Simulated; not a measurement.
Results of PBE-D3(BJ) (PAW) for CaCl₂ (Pnnm, No. 58).

Run with plane-wave cutoff 500 eV, scalar-relativistic PAW data made under PBE.

Computed at the level's own relaxed cell.

**Question.** Estimate the volume per atom that the calculation returns.

**Answer.** 
- volume per atom: 27.33 Å³/atom

Static lattice: no zero-point or thermal effects.

Computing time: very roughly 4 core-minutes.
